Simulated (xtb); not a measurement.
xtb input (GFN1-xTB):

```bash
xtb mol.xyz --gfn 1 --sp --chrg 1 --uhf 0
```
mol.xyz:
```
10

C      1.24148412    -0.38487645    -0.02448150
C      0.13162726     0.61399813    -0.00546734
O     -1.21553909    -0.18225276    -0.04318967
H     -2.01707153     0.37302904    -0.00729226
H      0.07373152     1.22038304     0.89478114
H      0.04921562     1.21477509    -0.90633540
H      2.17782210     0.17928470    -0.03733501
H      1.25514759    -1.00629661     0.87265789
H      1.21308039    -1.00752305    -0.91762756
H     -1.26628133    -0.89036033     0.62636158
```

End of the output:

```
         :::::::::::::::::::::::::::::::::::::::::::::::::::::
         ::                     SUMMARY                     ::
         :::::::::::::::::::::::::::::::::::::::::::::::::::::
         :: total energy             -12.194104603617 Eh    ::
         :: gradient norm              0.030751630426 Eh/a0 ::
         :: HOMO-LUMO gap              7.130184361995 eV    ::
         ::.................................................::
         :: SCC energy               -12.325729956291 Eh    ::
         :: -> electrostatic           0.140835874003 Eh    ::
         :: repulsion energy           0.133709207010 Eh    ::
         :: dispersion energy         -0.002083854336 Eh    ::
         :: halogen bond corr.         0.000000000000 Eh    ::
         :: add. restraining           0.000000000000 Eh    ::
         :: total charge               1.000000000000 e     ::
         :::::::::::::::::::::::::::::::::::::::::::::::::::::

           -------------------------------------------------
          |                Property Printout                |
           -------------------------------------------------

    * Orbital Energies and Occupations

         #    Occupation            Energy/Eh            Energy/eV
      -------------------------------------------------------------
         1        2.0000           -1.0989888             -29.9050
         2        2.0000           -0.9442278             -25.6937
         3        2.0000           -0.9406331             -25.5959
         4        2.0000           -0.8756941             -23.8288
         5        2.0000           -0.8524849             -23.1973
         6        2.0000           -0.8122808             -22.1033
         7        2.0000           -0.7663274             -20.8528
         8        2.0000           -0.7305653             -19.8797
         9        2.0000           -0.7107126             -19.3395
        10        2.0000           -0.6977501             -18.9867 (HOMO)
        11                         -0.4357206             -11.8566 (LUMO)
        12                         -0.3590063              -9.7691
        13                         -0.3369339              -9.1684
        14                         -0.3095496              -8.4233
        15                         -0.3054039              -8.3105
        16                         -0.2895958              -7.8803
        17                         -0.2439520              -6.6383
Note: The following floating-point exceptions are signalling: IEEE_DENORMAL
normal termination of xtb
        18                         -0.2425328              -6.5997
        19                         -0.0768811              -2.0920
        20                          0.0033626               0.0915
        21                          0.0349516               0.9511
       ...                                ...                  ...
        26                          0.2557501               6.9593
      -------------------------------------------------------------
                  HL-Gap            0.2620295 Eh            7.1302 eV
             Fermi-level           -0.5667354 Eh          -15.4217 eV

  Mulliken/CM5 charges         n(s)   n(p)   n(d)
     1C    -0.10121 -0.25004   1.015  3.086  0.000
     2C     0.19318  0.09424   1.065  2.742  0.000
     3O    -0.43943 -0.80219   1.693  4.747  0.000
     4H     0.45317  0.61743   0.547  0.000  0.000
     5H     0.08339  0.14408   0.917  0.000  0.000
     6H     0.10057  0.16269   0.899  0.000  0.000
     7H     0.10375  0.15554   0.896  0.000  0.000
     8H     0.07284  0.12579   0.927  0.000  0.000
     9H     0.08719  0.14072   0.913  0.000  0.000
    10H     0.44656  0.61175   0.553  0.000  0.000

Wiberg/Mayer (AO) data.
largest (>0.10) Wiberg bond orders for each atom

 ---------------------------------------------------------------------------
     #   Z sym  total        # sym  WBO       # sym  WBO       # sym  WBO
 ---------------------------------------------------------------------------
     1   6 C    3.974 --     2 C    1.041     8 H    0.978     9 H    0.977
                             7 H    0.955
     2   6 C    3.718 --     1 C    1.041     5 H    0.977     6 H    0.973
                             3 O    0.704
     3   8 O    2.297 --    10 H    0.785     4 H    0.783     2 C    0.704
     4   1 H    0.799 --     3 O    0.783
     5   1 H    0.998 --     2 C    0.977
     6   1 H    0.996 --     2 C    0.973
     7   1 H    0.989 --     1 C    0.955
     8   1 H    0.994 --     1 C    0.978
     9   1 H    0.992 --     1 C    0.977
    10   1 H    0.809 --     3 O    0.785
 ---------------------------------------------------------------------------

Topologies differ in total number of bonds
Writing topology from bond orders to xtbtopo.mol

 dipole moment from electron density (au)
     X       Y       Z
  -1.5805   0.1784   0.6942  total (Debye):    4.411

           -------------------------------------------------
          | TOTAL ENERGY              -12.194104603617 Eh   |
          | GRADIENT NORM               0.030751630426 Eh/α |
          | HOMO-LUMO GAP               7.130184361995 eV   |
           -------------------------------------------------

------------------------------------------------------------------------
------------------------------------------------------------------------
 total:
 SCF:
```
